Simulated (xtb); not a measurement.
C2H8N, charge +1, triplet, geometry from GFN2-xTB of the parent state (a higher spin typed on purpose: for a closed-shell molecule this is an excited state); GFN1-xTB run with xtb.

Here is a job for xtb.
```
$ xtb mol.xyz --gfn 1 --chrg 1 --uhf 2 --json

# file mol.xyz
11

C      1.24236279    -0.39750113    -0.00322907
C      0.10487807     0.60216964     0.01031472
N     -1.20786753    -0.12281767    -0.00534211
H      2.18965049     0.13332978     0.00819683
H      1.21540996    -1.04156893     0.87213189
H      1.22024591    -1.01206128    -0.89968502
H      0.14835877     1.25030737    -0.86574484
H      0.14351839     1.22077270     0.90769459
H     -1.27417674    -0.73835213     0.81691315
H     -1.26963260    -0.71062506    -0.84798726
H     -2.00174661     0.52991014     0.00336156
```

Output, abridged:

```
   ID    Z sym.   atoms
    1    6 C      1, 2
    2    7 N      3
    3    1 H      4-11

           -------------------------------------------------
          |                Calculation Setup                |
           -------------------------------------------------

           -------------------------------------------------
          |                 G F N 1 - x T B                 |
           -------------------------------------------------

          ...................................................
          :                      SETUP                      :
          :.................................................:
          :  # basis functions                  28          :
          :  # atomic orbitals                  28          :
          :  # shells                           22          :
          :  # electrons                        20          :
          :  # halogen bonds                     0          :
          :  max. iterations                   250          :
          :  Hamiltonian                  GFN1-xTB          :
          :  restarted?                      false          :
          :  GBSA solvation                  false          :
          :  PC potential                    false          :
          :  electronic temp.          300.0000000     K    :
          :  accuracy                    1.0000000          :
          :  -> integral cutoff          0.2500000E+02      :
          :  -> integral neglect         0.1000000E-07      :
          :  -> SCF convergence          0.1000000E-05 Eh   :
          :  -> wf. convergence          0.2000000E-04 e    :
          :  Broyden damping             0.4000000          :
          :  net charge                          1          :
          :  unpaired electrons                  2          :
          ...................................................

 iter      E             dE          RMSdq      gap      omega  full diag
   1    -10.9074668 -0.109075E+02  0.627E+00    0.33       0.0  T
   2    -10.9686646 -0.611978E-01  0.424E+00    0.92       1.0  T
   3    -10.9280445  0.406201E-01  0.301E+00    0.54       1.0  T
   4    -11.0753049 -0.147260E+00  0.113E+00    0.15       1.0  T
   5    -11.0870549 -0.117500E-01  0.902E-01    0.08       1.0  T
   6    -11.0838191  0.323574E-02  0.910E-01    0.36       1.0  T
   7    -11.1039203 -0.201012E-01  0.447E-01    0.10       1.0  T
   8    -11.1056191 -0.169878E-02  0.339E-01    0.08       1.0  T
   9    -11.1072504 -0.163130E-02  0.239E-01    0.06       1.0  T
  10    -11.1087280 -0.147754E-02  0.761E-02    0.05       1.0  T
  11    -11.1083667  0.361285E-03  0.123E-01    0.07       1.0  T
  12    -11.1088108 -0.444121E-03  0.533E-02    0.05       1.0  T
  13    -11.1089223 -0.111501E-03  0.231E-03    0.06      13.0  T
  14    -11.1089222  0.970667E-07  0.335E-03    0.06       9.0  T
  15    -11.1089223 -0.144368E-06  0.189E-03    0.06      15.9  T
  16    -11.1089224 -0.970876E-07  0.813E-04    0.06      37.1  T
  17    -11.1089225 -0.257722E-07  0.763E-05    0.06     395.4  T
  18    -11.1089225 -0.824585E-11  0.699E-05    0.06     431.4  T

   *** convergence criteria satisfied after 18 iterations ***

 transition dipole moment (au) for excitation:          10          11
     X       Y       Z
   0.0003   0.0018  -0.1078  total (au/Debye):    0.108   0.274
 dE (eV)             :   10.078
 oscillator strength :  0.40553E-02

         :::::::::::::::::::::::::::::::::::::::::::::::::::::
         ::                     SUMMARY                     ::
         :::::::::::::::::::::::::::::::::::::::::::::::::::::
         :: total energy             -10.959150835081 Eh    ::
         :: gradient norm              0.081750645813 Eh/a0 ::
         :: HOMO-LUMO gap              0.056703781051 eV    ::
         ::.................................................::
         :: SCC energy               -11.108922470244 Eh    ::
[...]
         2        2.0000           -0.9041236             -24.6025
         3        2.0000           -0.8647237             -23.5303
         4        2.0000           -0.8331763             -22.6719
         5        2.0000           -0.8214684             -22.3533
         6        2.0000           -0.7989904             -21.7416
         7        2.0000           -0.7766385             -21.1334
         8        2.0000           -0.7488370             -20.3769
         9        1.9962           -0.7386306             -20.0992
        10        1.0038           -0.7280293             -19.8107
        11        0.7493           -0.3576619              -9.7325 (HOMO)
        12        0.2500           -0.3555781              -9.6758 (LUMO)
        13        0.0007           -0.3497078              -9.5160
        14                         -0.3236239              -8.8063
        15                         -0.2813484              -7.6559
        16                         -0.2789544              -7.5907
        17                         -0.2649124              -7.2086
        18                         -0.2629485              -7.1552
        19                         -0.2413059              -6.5663
        20                         -0.1353069              -3.6819
        21                         -0.0375438              -1.0216
        22                         -0.0002186              -0.0059
       ...                                ...                  ...
        28                          0.3929681              10.6932
      -------------------------------------------------------------
                  HL-Gap            0.0020838 Eh            0.0567 eV
             Fermi-level           -0.5449758 Eh          -14.8295 eV

  Mulliken/CM5 charges         n(s)   n(p)   n(d)
     1C    -0.01324 -0.16201   1.073  2.940  0.000
     2C     0.12894  0.06163   1.082  2.790  0.000
     3N    -0.15092 -0.76121   1.479  3.672  0.000
     4H     0.08261  0.13494   0.917  0.000  0.000
     5H     0.13135  0.18540   0.869  0.000  0.000
     6H     0.13135  0.18540   0.869  0.000  0.000
     7H     0.12259  0.18568   0.877  0.000  0.000
     8H     0.12259  0.18568   0.877  0.000  0.000
     9H     0.13638  0.31643   0.864  0.000  0.000
    10H     0.13638  0.31643   0.864  0.000  0.000
    11H     0.17196  0.35164   0.828  0.000  0.000

Wiberg/Mayer (AO) data.
largest (>0.10) Wiberg bond orders for each atom

 ---------------------------------------------------------------------------
     #   Z sym  total        # sym  WBO       # sym  WBO       # sym  WBO
 ---------------------------------------------------------------------------
     1   6 C    3.868 --     2 C    1.169     4 H    0.961     5 H    0.789
                             6 H    0.789
     2   6 C    3.874 --     1 C    1.169     3 N    0.956     7 H    0.799
                             8 H    0.799
     3   7 N    3.593 --     2 C    0.956    11 H    0.873     9 H    0.849
                            10 H    0.849
     4   1 H    0.999 --     1 C    0.961
     5   1 H    0.990 --     1 C    0.789
     6   1 H    0.990 --     1 C    0.789
     7   1 H    1.034 --     2 C    0.799
     8   1 H    1.034 --     2 C    0.799
     9   1 H    1.084 --     3 N    0.849
    10   1 H    1.084 --     3 N    0.849
    11   1 H    1.021 --     3 N    0.873
 ---------------------------------------------------------------------------

Topologies differ in total number of bonds
Writing topology from bond orders to xtbtopo.mol

 dipole moment from electron density (au)
     X       Y       Z
  -0.0904   0.0768   0.0010  total (Debye):    0.301

           -------------------------------------------------
          | TOTAL ENERGY              -10.959150835081 Eh   |
          | GRADIENT NORM               0.081750645813 Eh/α |
          | HOMO-LUMO GAP               0.056703781051 eV   |
           -------------------------------------------------

normal termination of xtb
```
